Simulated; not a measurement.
# A job on CH4O (methanol)

Wanted: a structure relaxation of CH4O (methanol).

Program for the calculation: unnamed code.

## (1) The system as given

CH4O: 6 atoms, total charge 0, spin state singlet. SMILES: `CO`. All atoms were displaced at random from a relaxed shape. The run starts from this shape.

Bond lengths: C1–O2 1.385 Å, C1–H4 1.282 Å, C1–H5 1.093 Å, O2–H6 0.875 Å. Angles: C1–O2–H6 91.3°, O2–C1–H4 129.3°, O2–C1–H5 136.8°, H4–C1–H5 83.9°. A long bond or contact: C1–H3 1.314 Å.

## (2) The run

molecule.yaml reads:

```yaml
crystal:
  periodic: [false, false, false]
  atoms:
    - {symbol: C, position_ang: [-0.089745, 0.041521, -0.175300]}
    - {symbol: O, position_ang: [-0.253952, 0.503533, 1.119730]}
    - {symbol: H, position_ang: [-0.716937, -1.094411, -0.381971]}
    - {symbol: H, position_ang: [0.865060, -0.653505, -0.673989]}
    - {symbol: H, position_ang: [-0.158706, 0.456299, -1.184700]}
    - {symbol: H, position_ang: [0.497440, 0.949216, 1.076886]}
basis:
  gaussian:
    orbitals: STO-3G
    fitting:
      mean_field: def2-universal-jkfit
relax:
  max_steps: 1
  f_tol: 0.0001
accuracy: low
correlation:
  method: fci
magnetization:
  spin_polarized: true
  initial_magnetization: 0
hamiltonian:
  pseudopotentials:
    relativity: none
```

On the command line:

```console
$ dft run molecule.yaml --threads 1 --pin off --max-ram 2610MiB --events-out events.jsonl --progress --plain --runs-dir runs
```

Output:

```text
Warning: RAYON_NUM_THREADS=1 ignored (pool sized by the plan → 1); use --threads N
The last accepted step is kept in runs//last_step.txt (removed where the run ends without a failure and the disk answers)
Functional definition: HF
  name "HF"
  exchange = exact_x
  correlation = 0
these checks for a lower state are left out or cut short: cluster_reference
224 factors; integrals over basis functions are off by at most 5.1e-3 eV
mean field evaluation 1: about -3084.5777 eV, gradient 1.3e1 eV
mean field evaluation 2: about -3085.7134 eV, gradient 4.4e0 eV
mean field evaluation 4: about -3085.8303 eV, gradient 1.1e-1 eV
mean field -3085.83047832 eV, -113.4021784271 hartree, gradient 2.9e-6 eV, S^2 0.000000; 0 other end points of the search recorded, 0 dependent functions left out
mean field evaluation 8: about -3085.8305 eV, gradient 4.1e-6 eV
2 core orbitals not correlated: weight in the atoms' cores, before any rotation towards them, 1.000 or more for the frozen orbitals, at most 0.000 for the correlated occupied ones
reference -3085.83047832 eV, -113.4021784271 hartree; 7, 7 occupied and 5, 5 virtual orbitals, 224 factors
state -3089.81613848 eV, -113.5486487366 hartree
the calculation of the forces begins
relax step   1: F+E_penalty+E_count = -3089.81613848 eV  Δ(F+E_penalty+E_count) = +0.000e0 eV  max|allowed force component| = 1.210e1 eV/Å  Δτ_max = 0.0000 Å  (29 SCF iters, accepted)
this run last wrote the structure of step 1 to runs//last_step.txt
Error: geometry relaxation did not converge after 1 steps: max|allowed force component| = 1.21e1 eV/Å (threshold 1.0e-4). Raise `relax.max_steps` over both its present limit and 1, loosen `relax.f_tol`, or start from a geometry closer to equilibrium. Where this run's directory can be resumed (`checkpoint.write`), a resume goes on for up to `relax.max_steps` more
```

Run time: 1.6 s. Hardware: 1 thread of AMD EPYC 9B45 (Zen 5), shared host.

## (3) Reading the log

No converged result was reached.

What is wrong: steps. To mend it: walk max steps default in place of 1.
